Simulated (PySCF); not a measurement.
# Ways to converge the SCF of SO2²⁺, part 4 of 4

PySCF 2.14.0; each run moves one setting of the base script, with the edits that it forces. Earlier steps stand in the parts before.

## (6) Initial guess core

Run 4 changes initial guess: minao → core.

The input, input.py:

```python
from pyscf import gto, scf

mol = gto.M(
    atom='S 0 0 0; O 0 0 1.3951; O 0 0 -1.3951',
    basis='6-31+g*',
    charge=2,
    spin=0,
    symmetry=True,
    verbose=4,
)
mf = scf.UHF(mol)
mf.init_guess = 'core'
mf.kernel()
mf.analyze()
print('orbital energies (hartree):', [e[max(0, n-3):n+3].round(4) for e, n in zip(mf.mo_energy, mol.nelec)])
```

Run with:

```console
$ OMP_NUM_THREADS=1 python input.py
```

Output:

```text
[lines on the frontier levels of each cycle are left out]
[... 38 set-up lines left out, the same as in an earlier log ...]
initial guess = core
[... 15 set-up lines left out, the same as in an earlier log ...]
init E= -548.589490940002
cycle= 1 E= -545.644176454067  delta_E= 2.95  |g|= 0.741  |ddm|= 1.81
cycle= 2 E= -545.882923512387  delta_E= -0.239  |g|= 0.374  |ddm|= 1.17
cycle= 3 E= -545.93369614996  delta_E= -0.0508  |g|= 0.169  |ddm|= 0.453
cycle= 4 E= -545.943658176577  delta_E= -0.00996  |g|= 0.0146  |ddm|= 0.113
cycle= 5 E= -545.943808598518  delta_E= -0.00015  |g|= 0.00341  |ddm|= 0.0263
cycle= 6 E= -545.943817284194  delta_E= -8.69e-06  |g|= 0.000852  |ddm|= 0.00651
cycle= 7 E= -545.943818964465  delta_E= -1.68e-06  |g|= 0.000589  |ddm|= 0.00229
cycle= 8 E= -545.943820602688  delta_E= -1.64e-06  |g|= 0.000372  |ddm|= 0.00315
cycle= 9 E= -545.943821485365  delta_E= -8.83e-07  |g|= 0.000209  |ddm|= 0.00254
cycle= 10 E= -545.943821812641  delta_E= -3.27e-07  |g|= 6.01e-05  |ddm|= 0.0021
cycle= 11 E= -545.943821827448  delta_E= -1.48e-08  |g|= 1.63e-05  |ddm|= 0.000386
cycle= 12 E= -545.943821828149  delta_E= -7e-10  |g|= 4.08e-06  |ddm|= 7.34e-05
Extra cycle  E= -545.943821828164  delta_E= -1.52e-11  |g|= 2.66e-06  |ddm|= 7.73e-06
converged SCF energy = -545.943821828164  <S^2> = 1.0631496e-11  2S+1 = 1
**** SCF Summaries ****
Total Energy =                        -545.943821828164118
Nuclear Repulsion Energy =             109.241657762855738
One-electron Energy =                 -948.268899403330352
Two-electron Energy =                  293.083419812310524
Two-electron Coulomb Energy =          333.727210118182711
DFT Exchange-Correlation Energy =      -40.643790305872187
TODO: total wave-function symmetry for Dooh
alpha occupancy for each irrep:    A1g E1gx E1gy  A1u E1uy E1ux E2gx E2gy E2uy E2ux
                                     5    1    1    4    2    2    0    0    0    0
beta  occupancy for each irrep:    A1g E1gx E1gy  A1u E1uy E1ux E2gx E2gy E2uy E2ux
                                     5    1    1    4    2    2    0    0    0    0
**** MO energy ****
alpha MO #1 (A1g #1), energy= -92.9708883707009 occ= 1
alpha MO #2 (A1u #1), energy= -21.4132786936622 occ= 1
alpha MO #3 (A1g #2), energy= -21.4132269514987 occ= 1
alpha MO #4 (A1g #3), energy= -9.94870459656241 occ= 1
alpha MO #5 (A1u #2), energy= -7.6322347838721 occ= 1
alpha MO #6 (E1uy #1), energy= -7.63193494419703 occ= 1
alpha MO #7 (E1ux #1), energy= -7.63193494419703 occ= 1
alpha MO #8 (A1g #4), energy= -2.2283704249038 occ= 1
alpha MO #9 (A1u #3), energy= -2.14546584456461 occ= 1
alpha MO #10 (A1g #5), energy= -1.50898875790508 occ= 1
alpha MO #11 (E1uy #2), energy= -1.35655912763106 occ= 1
alpha MO #12 (E1ux #2), energy= -1.35655912763106 occ= 1
alpha MO #13 (A1u #4), energy= -1.34414296872575 occ= 1
alpha MO #14 (E1gx #1), energy= -1.23437161619045 occ= 1
alpha MO #15 (E1gy #1), energy= -1.23437161619045 occ= 1
alpha MO #16 (A1g #6), energy= -0.684007707769331 occ= 0
alpha MO #17 (E1uy #3), energy= -0.608460338376506 occ= 0
alpha MO #18 (E1ux #3), energy= -0.608460338376506 occ= 0
alpha MO #19 (A1g #7), energy= -0.291834973978244 occ= 0
alpha MO #20 (E1uy #4), energy= -0.252633631259685 occ= 0
alpha MO #21 (E1ux #4), energy= -0.252633631259685 occ= 0
alpha MO #22 (A1u #5), energy= -0.239345216966 occ= 0
alpha MO #23 (A1g #8), energy= -0.142170209552196 occ= 0
alpha MO #24 (E1gx #2), energy= -0.1301860401406 occ= 0
alpha MO #25 (E1gy #2), energy= -0.1301860401406 occ= 0
alpha MO #26 (A1u #6), energy= -0.0847123794049573 occ= 0
alpha MO #27 (E1uy #5), energy= -0.0386065130053477 occ= 0
alpha MO #28 (E1ux #5), energy= -0.0386065130053477 occ= 0
alpha MO #29 (A1g #9), energy= -0.0381863577348245 occ= 0
alpha MO #30 (A1u #7), energy= -0.0197351761825604 occ= 0
alpha MO #31 (E1uy #6), energy= 0.0972691369672167 occ= 0
alpha MO #32 (E1ux #6), energy= 0.0972691369672167 occ= 0
alpha MO #33 (A1u #8), energy= 0.154965968132956 occ= 0
alpha MO #34 (E2gx #1), energy= 0.176135720752618 occ= 0
alpha MO #35 (E2gy #1), energy= 0.176135720752618 occ= 0
alpha MO #36 (E1gx #3), energy= 0.253205847313108 occ= 0
alpha MO #37 (E1gy #3), energy= 0.253205847313108 occ= 0
alpha MO #38 (A1g #10), energy= 0.266910674327551 occ= 0
alpha MO #39 (A1u #9), energy= 0.321318267290284 occ= 0
alpha MO #40 (A1g #11), energy= 0.675074272628976 occ= 0
alpha MO #41 (E1gx #4), energy= 0.8260537467995 occ= 0
alpha MO #42 (E1gy #4), energy= 0.8260537467995 occ= 0
alpha MO #43 (E1uy #7), energy= 0.904351599988789 occ= 0
alpha MO #44 (E1ux #7), energy= 0.904351599988789 occ= 0
alpha MO #45 (A1u #10), energy= 1.01905715002414 occ= 0
alpha MO #46 (A1g #12), energy= 1.14178371572182 occ= 0
alpha MO #47 (A1g #13), energy= 1.27487372702279 occ= 0
alpha MO #48 (E2uy #1), energy= 1.36738032173258 occ= 0
alpha MO #49 (E2ux #1), energy= 1.36738032173258 occ= 0
alpha MO #50 (E2gx #2), energy= 1.42991064572223 occ= 0
alpha MO #51 (E2gy #2), energy= 1.42991064572223 occ= 0
alpha MO #52 (A1u #11), energy= 1.49989238416911 occ= 0
alpha MO #53 (E1uy #8), energy= 1.50415966701008 occ= 0
alpha MO #54 (E1ux #8), energy= 1.50415966701008 occ= 0
alpha MO #55 (E1gx #5), energy= 1.93195151046991 occ= 0
alpha MO #56 (E1gy #5), energy= 1.93195151046991 occ= 0
alpha MO #57 (A1g #14), energy= 2.54801633403316 occ= 0
alpha MO #58 (A1u #12), energy= 2.74710651015796 occ= 0
beta  MO #1 (A1g #1), energy= -92.9708883480992 occ= 1
beta  MO #2 (A1u #1), energy= -21.4132785328122 occ= 1
beta  MO #3 (A1g #2), energy= -21.4132267907576 occ= 1
beta  MO #4 (A1g #3), energy= -9.94870452887715 occ= 1
beta  MO #5 (A1u #2), energy= -7.63223473244969 occ= 1
beta  MO #6 (E1uy #1), energy= -7.63193499714644 occ= 1
beta  MO #7 (E1ux #1), energy= -7.63193499714644 occ= 1
beta  MO #8 (A1g #4), energy= -2.22837011390281 occ= 1
beta  MO #9 (A1u #3), energy= -2.1454653893378 occ= 1
beta  MO #10 (A1g #5), energy= -1.50898907863319 occ= 1
beta  MO #11 (E1uy #2), energy= -1.35655881667017 occ= 1
beta  MO #12 (E1ux #2), energy= -1.35655881667017 occ= 1
beta  MO #13 (A1u #4), energy= -1.34414409137148 occ= 1
beta  MO #14 (E1gx #1), energy= -1.23437078900425 occ= 1
beta  MO #15 (E1gy #1), energy= -1.23437078900425 occ= 1
beta  MO #16 (A1g #6), energy= -0.68400784901479 occ= 0
beta  MO #17 (E1uy #3), energy= -0.60845996807547 occ= 0
beta  MO #18 (E1ux #3), energy= -0.60845996807547 occ= 0
beta  MO #19 (A1g #7), energy= -0.291835009516982 occ= 0
beta  MO #20 (E1uy #4), energy= -0.252633640504026 occ= 0
beta  MO #21 (E1ux #4), energy= -0.252633640504026 occ= 0
beta  MO #22 (A1u #5), energy= -0.23934521571009 occ= 0
beta  MO #23 (A1g #8), energy= -0.142170210163096 occ= 0
beta  MO #24 (E1gx #2), energy= -0.130185992138104 occ= 0
beta  MO #25 (E1gy #2), energy= -0.130185992138104 occ= 0
beta  MO #26 (A1u #6), energy= -0.0847124017638148 occ= 0
beta  MO #27 (E1uy #5), energy= -0.0386064863456883 occ= 0
beta  MO #28 (E1ux #5), energy= -0.0386064863456883 occ= 0
beta  MO #29 (A1g #9), energy= -0.0381864406116237 occ= 0
beta  MO #30 (A1u #7), energy= -0.0197351158764523 occ= 0
beta  MO #31 (E1uy #6), energy= 0.0972691105139731 occ= 0
beta  MO #32 (E1ux #6), energy= 0.0972691105139731 occ= 0
beta  MO #33 (A1u #8), energy= 0.15496593079553 occ= 0
beta  MO #34 (E2gx #1), energy= 0.176135573256619 occ= 0
beta  MO #35 (E2gy #1), energy= 0.176135573256619 occ= 0
beta  MO #36 (E1gx #3), energy= 0.253205827844521 occ= 0
beta  MO #37 (E1gy #3), energy= 0.253205827844521 occ= 0
beta  MO #38 (A1g #10), energy= 0.266910720414618 occ= 0
beta  MO #39 (A1u #9), energy= 0.321318278725923 occ= 0
beta  MO #40 (A1g #11), energy= 0.675074201787356 occ= 0
beta  MO #41 (E1gx #4), energy= 0.826053984979822 occ= 0
beta  MO #42 (E1gy #4), energy= 0.826053984979822 occ= 0
beta  MO #43 (E1uy #7), energy= 0.904351880197358 occ= 0
beta  MO #44 (E1ux #7), energy= 0.904351880197358 occ= 0
beta  MO #45 (A1u #10), energy= 1.01905689090827 occ= 0
beta  MO #46 (A1g #12), energy= 1.14178339134377 occ= 0
beta  MO #47 (A1g #13), energy= 1.27487394511754 occ= 0
beta  MO #48 (E2uy #1), energy= 1.36738051753072 occ= 0
beta  MO #49 (E2ux #1), energy= 1.36738051753072 occ= 0
beta  MO #50 (E2gx #2), energy= 1.42991086101274 occ= 0
beta  MO #51 (E2gy #2), energy= 1.42991086101274 occ= 0
beta  MO #52 (A1u #11), energy= 1.49989237290563 occ= 0
beta  MO #53 (E1uy #8), energy= 1.50415958827742 occ= 0
beta  MO #54 (E1ux #8), energy= 1.50415958827742 occ= 0
beta  MO #55 (E1gx #5), energy= 1.93195147184093 occ= 0
beta  MO #56 (E1gy #5), energy= 1.93195147184093 occ= 0
beta  MO #57 (A1g #14), energy= 2.54801625806869 occ= 0
beta  MO #58 (A1u #12), energy= 2.74710652972955 occ= 0
 ** Mulliken pop alpha/beta on meta-lowdin orthogonal AOs **
 ** Mulliken pop       alpha | beta **
pop of  0 S 1s        1.00000 | 1.00000
pop of  0 S 2s        0.99999 | 0.99999
pop of  0 S 3s        0.52493 | 0.52492
pop of  0 S 4s        0.01117 | 0.01117
pop of  0 S 5s        0.00045 | 0.00045
pop of  0 S 2px       0.99999 | 0.99999
pop of  0 S 2py       0.99999 | 0.99999
pop of  0 S 2pz       0.99999 | 0.99999
pop of  0 S 3px       0.38414 | 0.38414
pop of  0 S 3py       0.38414 | 0.38414
pop of  0 S 3pz       0.39509 | 0.39509
pop of  0 S 4px       0.01463 | 0.01463
pop of  0 S 4py       0.01463 | 0.01463
pop of  0 S 4pz       0.01938 | 0.01938
pop of  0 S 5px       0.00060 | 0.00060
pop of  0 S 5py       0.00060 | 0.00060
pop of  0 S 5pz       0.00582 | 0.00582
pop of  0 S 3dxy      0.00000 | 0.00000
pop of  0 S 3dyz      0.03161 | 0.03161
pop of  0 S 3dz^2     0.00642 | 0.00642
pop of  0 S 3dxz      0.03161 | 0.03161
pop of  0 S 3dx2-y2    0.00000 | 0.00000
pop of  1 O 1s        1.00000 | 1.00000
pop of  1 O 2s        0.90100 | 0.90100
pop of  1 O 3s        0.00266 | 0.00266
pop of  1 O 4s        0.00078 | 0.00078
pop of  1 O 2px       0.76756 | 0.76756
pop of  1 O 2py       0.76756 | 0.76756
pop of  1 O 2pz       0.60181 | 0.60181
pop of  1 O 3px       0.00558 | 0.00558
pop of  1 O 3py       0.00558 | 0.00558
pop of  1 O 3pz       0.00402 | 0.00402
pop of  1 O 4px       0.00353 | 0.00353
pop of  1 O 4py       0.00353 | 0.00353
pop of  1 O 4pz       0.00091 | 0.00091
pop of  1 O 3dxy      0.00000 | 0.00000
pop of  1 O 3dyz      0.00785 | 0.00785
pop of  1 O 3dz^2     0.00722 | 0.00722
pop of  1 O 3dxz      0.00785 | 0.00785
pop of  1 O 3dx2-y2    0.00000 | 0.00000
pop of  2 O 1s        1.00000 | 1.00000
pop of  2 O 2s        0.90100 | 0.90100
pop of  2 O 3s        0.00266 | 0.00266
pop of  2 O 4s        0.00078 | 0.00078
pop of  2 O 2px       0.76756 | 0.76756
pop of  2 O 2py       0.76756 | 0.76756
pop of  2 O 2pz       0.60181 | 0.60181
pop of  2 O 3px       0.00558 | 0.00558
pop of  2 O 3py       0.00558 | 0.00558
pop of  2 O 3pz       0.00402 | 0.00402
pop of  2 O 4px       0.00353 | 0.00353
pop of  2 O 4py       0.00353 | 0.00353
pop of  2 O 4pz       0.00091 | 0.00091
pop of  2 O 3dxy      0.00000 | 0.00000
pop of  2 O 3dyz      0.00785 | 0.00785
pop of  2 O 3dz^2     0.00722 | 0.00722
pop of  2 O 3dxz      0.00785 | 0.00785
pop of  2 O 3dx2-y2    0.00000 | 0.00000
In total            15.00000 | 15.00000
 ** Mulliken atomic charges   ( Nelec_alpha | Nelec_beta ) **
charge of  0S =      2.34966  (     6.82517      6.82517 )
charge of  1O =     -0.17483  (     4.08742      4.08741 )
charge of  2O =     -0.17483  (     4.08742      4.08741 )

WARN: System has nonzero charge 2; the dipole moment is origin-dependent.
Location of origin: [0. 0. 0.]

Dipole moment(X, Y, Z, Debye):  0.00000,  0.00000, -0.00000
orbital energies (hartree): [array([-1.3441, -1.2344, -1.2344, -0.684 , -0.6085, -0.6085]), array([-1.3441, -1.2344, -1.2344, -0.684 , -0.6085, -0.6085])]
```

It took 1.8 s on 1 thread of Arm Neoverse N1, shared host.

This run: E(SCF) = -545.943822 Eh (no change), 12 cycles.

## (7) All runs together

The summary covers parts 1 to 4.

```csv
run,E(SCF) (hartree),from base (eV),cycles,gap (eV)
base,-545.943822,0,12,14.98
point-group symmetry off,-545.943822,0.0000,12,14.98
convergence threshold 1e-16 hartree,-545.943822,0.0000,29,14.98
DIIS space 20,-545.943822,0.0000,12,14.98
initial guess core,-545.943822,0.0000,12,14.98
```

Wall time on 1 thread of Arm Neoverse N1, shared host, start-up included: base 1.9 s; point-group symmetry off 1.8 s; convergence threshold 1e-16 hartree 2.2 s; DIIS space 20 1.8 s; initial guess core 1.8 s.

Distance from each run's final energy (log10 hartree) by cycle:

```csv
run,cycle 1,cycle 2,cycle 3,cycle 5,cycle 8,cycle 12
base,-0.5,-1.2,-2.0,-4.9,-5.9,-10.8
point-group symmetry off,-0.5,-1.2,-2.0,-4.9,-5.9,-10.8
convergence threshold 1e-16 hartree,-0.5,-1.2,-2.0,-4.9,-5.9,-10.7
DIIS space 20,-0.5,-1.2,-2.0,-4.9,-5.9,< -11
initial guess core,-0.5,-1.2,-2.0,-4.9,-5.9,-10.8
```

**Reading.** With point-group symmetry off or convergence threshold 1e-16 hartree or DIIS space 20 or initial guess core the SCF ends at the base energy. PySCF falls back to minao for a guess that it doesn't know or can't read, so that run repeats the base. With point-group symmetry off, DIIS space 20, initial guess core the path hardly changes: 12 cycles against 12.
